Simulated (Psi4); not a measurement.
# CH2F2O (SMILES OC(F)F) at B2PLYP/6-31G(d) (density fitting, density fitting for correlation, spherical functions, sweep point 5)

Aim: the vertical singlet–triplet gap of CH2F2O at B2PLYP/6-31G* (density fitting, density fitting for correlation, spherical functions, sweep point 5), from 2 runs. 

Program for the calculation: Psi4 1.11.

4 further runs of the same task are left out: 4 set aside as unsound or not needed.

### 1 The structure to begin with

CH2F2O has 6 atoms, charge 0, and is taken as a singlet. As SMILES, `OC(F)F`. The coordinates come from a PBE0-D4/def2-TZVP relaxation. This is one conformer, not always the lowest.

Bond lengths: O1–C2 1.346 Å, C2–F3 1.355 Å, C2–F4 1.355 Å, O1–H5 0.966 Å, C2–H6 1.091 Å. Angles: O1–C2–F3 111.4°, O1–C2–F4 111.4°, F3–C2–F4 105.7°, O1–C2–H6 109.4°, F3–C2–H6 109.4°, F4–C2–H6 109.4°, C2–O1–H5 108.8°.

### 2 A single-point energy at B2PLYP/6-31G(d) (density fitting, density fitting for correlation, spherical functions, sweep point 5)

Contents of ch2f2o.py:

```python
import psi4

psi4.set_memory(1600000000)
psi4.set_num_threads(1)
psi4.core.set_output_file('output.dat', False)

geom = psi4.geometry("""
O      0.095100     0.985600    -0.438500
C      0.060600    -0.137800     0.302200
F      0.876300    -1.092500    -0.208200
F     -1.179700    -0.684300     0.315100
H     -0.176600     0.772900    -1.340300
H      0.366200     0.092100     1.323500
units angstrom
symmetry c1
""")

options = {'puream': True, 'scf_type': 'df', 'num_frozen_docc': 4, 'dft_radial_points': 75, 'dft_spherical_points': 302}
psi4.set_options(options)

energy_value, wavefunction = psi4.energy('b2plyp/6-31G*', return_wfn=True)
print(f'b2plyp/6-31G* energy: {energy_value:.10f} Eh')
```

The run is started by

```console
$ python ch2f2o.py
```

output.dat, cut to the lines that bear on the results:

```text
[...]
  Running in c1 symmetry.
[...]
  Nuclear repulsion =  134.988354426899463
[...]
  Multiplicity = 1
[...]
  Nalpha       = 17
  Nbeta        = 17
[...]
    Number of basis functions: 60
[...]
   @DF-RKS iter   1:  -313.63474884402632   -3.48136e-01   8.94862e-03 ADIIS/DIIS
[...]
   @DF-RKS iter   8:  -313.73602211382644   -1.80526e-08   3.69669e-07 DIIS
[...]
    Orbital Energies [Eh]
    ---------------------
    Doubly Occupied:
       1A    -25.374300     2A    -25.374268     3A    -19.782141
       4A    -10.840959     5A     -1.434365     6A     -1.362580
       7A     -1.222347     8A     -0.807786     9A     -0.683336
      10A     -0.647853    11A     -0.645859    12A     -0.552680
      13A     -0.524482    14A     -0.491568    15A     -0.473789
      16A     -0.459199    17A     -0.422837
[...]
  @DF-RKS Final Energy:  -313.73602211382644
   => Energetics <=
    Nuclear Repulsion Energy =            134.9883544268994626
    One-Electron Energy =                -702.9475898327898449
    Two-Electron Energy =                 271.3375589221450923
    DFT Exchange-Correlation Energy =     -17.1143456300811749
    Empirical Dispersion Energy =           0.0000000000000000
    VV10 Nonlocal Energy =                  0.0000000000000000
    Total Energy =                       -313.7360221138264365
[...]
 Multipole Moments:
 ------------------------------------------------------------------------------------
     Multipole            Electronic (a.u.)      Nuclear  (a.u.)        Total (a.u.)
 ------------------------------------------------------------------------------------
 L = 1.  Multiply by 2.5417464519 to convert [e a0] to [Debye]
 Dipole X            :         -0.4647063            0.4640744           -0.0006319
 Dipole Y            :         -2.2717416            2.4898762            0.2181346
 Dipole Z            :         -0.0535750           -0.1188417           -0.1724167
 Magnitude           :                                                    0.2780479
[...]
```

Standard output:

```text
b2plyp/6-31G* energy: -313.9443854719 Eh
```

Run time: 3.6 s. Hardware: 1 thread of Intel Xeon Platinum 8488C (Sapphire Rapids), shared host; peak memory 0.41 GiB.

### 3 The triplet, same level

Contents of ch2f2o.py:

```python
import psi4

psi4.set_memory(1600000000)
psi4.set_num_threads(1)
psi4.core.set_output_file('run.log', False)

mol = psi4.geometry("""
0 3
O      0.095100     0.985600    -0.438500
C      0.060600    -0.137800     0.302200
F      0.876300    -1.092500    -0.208200
F     -1.179700    -0.684300     0.315100
H     -0.176600     0.772900    -1.340300
H      0.366200     0.092100     1.323500
symmetry c1
""")

psi4.set_options({
    'basis': '6-31G*',
    'reference': 'uks',
    'puream': True,
    'scf_type': 'df',
    'num_frozen_docc': 4,
    'dft_radial_points': 75,
    'dft_spherical_points': 302,
    'maxiter': 150,
})

E, wfn = psi4.energy('B2PLYP', molecule=mol, return_wfn=True)
print(f'B2PLYP energy: {E:.10f} Eh')
```

The run is started by

```console
$ python ch2f2o.py
```

run.log, cut to the lines that bear on the results:

```text
[...]
  Running in c1 symmetry.
[...]
  Nuclear repulsion =  134.988354426899463
[...]
  Multiplicity = 3
[...]
  Nalpha       = 18
  Nbeta        = 16
[...]
    Number of basis functions: 60
[...]
   @DF-UKS iter   1:  -313.10734118597617    1.79272e-01   1.03851e-02 DIIS/ADIIS
[...]
   @DF-UKS iter  26:  -313.28653687902818    1.40121e-07   9.47802e-07 DIIS
[...]
   @S^2 Observed:                2.008819579E+00
[...]
    Orbital Energies [Eh]
    ---------------------
    Alpha Occupied:
       1A    -25.473130     2A    -25.473098     3A    -19.836075
       4A    -10.902933     5A     -1.520142     6A     -1.451369
       7A     -1.277632     8A     -0.903654     9A     -0.766407
      10A     -0.728450    11A     -0.717684    12A     -0.632797
      13A     -0.611302    14A     -0.574415    15A     -0.573024
      16A     -0.541871    17A     -0.474003    18A     -0.025990
    Alpha Virtual:
      19A      0.088790    20A      0.179526    21A      0.204853
      22A      0.300187    23A      0.522386    24A      0.528333
      25A      0.606299    26A      0.730652    27A      0.801541
[...]
  @DF-UKS Final Energy:  -313.28653687902818
   => Energetics <=
    Nuclear Repulsion Energy =            134.9883544268994626
    One-Electron Energy =                -700.3814318063609790
    Two-Electron Energy =                 269.1456630022378818
    DFT Exchange-Correlation Energy =     -17.0391225018045560
    Empirical Dispersion Energy =           0.0000000000000000
    VV10 Nonlocal Energy =                  0.0000000000000000
    Total Energy =                       -313.2865368790281764
[...]
 Multipole Moments:
 ------------------------------------------------------------------------------------
     Multipole            Electronic (a.u.)      Nuclear  (a.u.)        Total (a.u.)
 ------------------------------------------------------------------------------------
 L = 1.  Multiply by 2.5417464519 to convert [e a0] to [Debye]
 Dipole X            :         -0.4674814            0.4640744           -0.0034071
 Dipole Y            :         -2.9208013            2.4898762           -0.4309251
 Dipole Z            :          0.4420859           -0.1188417            0.3232442
 Magnitude           :                                                    0.5386974
[...]
```

The script printed:

```text
B2PLYP energy: -313.5156487063 Eh
```

Wall time 10 s (1 thread of Intel Xeon Platinum 8488C (Sapphire Rapids), shared host); peak memory 0.42 GiB.

### 4 Outcome

Level: B2PLYP/6-31G* (density fitting, density fitting for correlation, spherical functions, sweep point 5), 4 core orbitals frozen.

| quantity | value |
| --- | --- |
| singlet: total energy | -313.94439 Eh |
| singlet: HOMO energy (SCF part's orbitals) | -11.51 eV |
| singlet: LUMO energy (SCF part's orbitals) | 3.59 eV |
| singlet: HOMO–LUMO gap (SCF part's orbitals) | 15.09 eV |
| triplet: total energy | -313.51565 Eh |
| triplet: HOMO energy (SCF part's orbitals) (highest over α and β) | -0.71 eV |
| triplet: ⟨S²⟩ | 2.009 |
| vertical energy of the triplet above the singlet | 11.667 eV |

At this shape the triplet lies 11.67 eV (269 kcal/mol) above the singlet.
